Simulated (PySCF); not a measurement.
Bonding in maleonitrile

Compound: maleonitrile, C4H2N2.
Atom-mapped SMILES: `[N:1]#[C:2]/[CH:3]=[CH:4]\[C:5]#[N:6]` (hydrogens: H7 on C3; H8 on C4)

Geometry (GFN2-xTB, Å), atoms numbered from 1 in this order:
```
atom  x, y, z in Å
N1     1.990    1.607    0.415
C2     1.401    0.649    0.196
C3     0.705   -0.546   -0.076
C4    -0.632   -0.617   -0.133
C5    -1.469    0.498    0.076
N6    -2.171    1.388    0.240
H7     1.323   -1.419   -0.241
H8    -1.138   -1.549   -0.346
```

Bond orders from the PBE0/pcSseg-1 density (PySCF). Geometry: GFN2-xTB; no solvent, vibrations or thermal averaging.

Task: How far do the computed orders between heavy atoms stray from the drawn ones?

Result: The largest departure is 0.208, at C3–C4 (drawn double, 1.792).

Task: Set the Mayer orders of the bonds beside their lengths.

Result: 
| bond | drawn as | length (Å) | Mayer order |
| --- | --- | --- | --- |
| N1–C2 | triple | 1.146 | 2.979 |
| C2–C3 | single | 1.409 | 1.058 |
| C3–C4 | double | 1.340 | 1.792 |
| C4–C5 | single | 1.409 | 1.058 |
| C5–N6 | triple | 1.146 | 2.979 |
| C3–H7 | single | 1.082 | 0.936 |
| C4–H8 | single | 1.082 | 0.936 |

Bonds between the same two heavy elements. C–N: all 2 within 0.02 of one another (2.979 to 2.979). C–C: lowest C2–C3 and C4–C5 (1.058, 1.409 Å), highest C3–C4 (1.792, 1.340 Å). Bonds named together lie within 0.004.

Task: Sum the orders of all bonds at each heavy atom with more than one neighbour and set the sums beside the valence in the SMILES.

Result: C2 4.037 (drawn 4), C3 3.786 (drawn 4), C4 3.786 (drawn 4), C5 4.037 (drawn 4). Orders between atoms that aren't bonded are not in these sums.

For a closed shell the Mayer order of atoms A and B is Σ (PS)μν (PS)νμ over the basis functions μ on A and ν on B, with P the density and S the overlap matrix.

The run behind these numbers computed NMR shieldings as well. Time: 5.2 s wall. Hardware: one thread of an x86-64 server, shared host.
